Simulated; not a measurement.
**What a trial cell of TiSb relaxes into**

Computed with DFT PBE, scalar-relativistic, plane waves, PAW. Cutoff 420 eV, Γ-centred k mesh, Gaussian smearing, no spin polarisation in the final step.

A relaxed cell is given with its space group left out.

```
Ti Sb
1.0
     3.41992    0.00000    0.00000
     0.00000    3.41992    0.00000
     0.00000    0.00000    3.41992
Ti Sb
1 1
Direct
  0.00000 0.00000 0.00000
  0.50000 0.50000 0.50000
```

The zero of energy is the elements' standard structures at the same level; no fitted shifts are applied.

Problem. What space group does it have?

Solution. Pm-3m (No. 221). Conventional cell: a = 3.420 Å. Ti has 8 Sb at 2.96 Å and 6 Ti at 3.42 Å; Sb has 8 Ti at 2.96 Å and 6 Sb at 3.42 Å.

Problem. How far does it lie from the elements in energy?

Solution. -0.23 eV/atom.

Problem. Is it a metal?

Solution. Yes, bands cross the Fermi level on the 16×16×16 mesh.

The final run used a 16×16×16 mesh on its 2-atom cell and 0.10 eV smearing. The k mesh leaves about 4 meV/atom of noise in metals. Spin–orbit coupling is left out. The cell came from a trial start, so TiSb may not exist in this structure.

Cost: 3 runs of about 0.35 core-minutes in all, on Arm Neoverse V1 (shared hosts).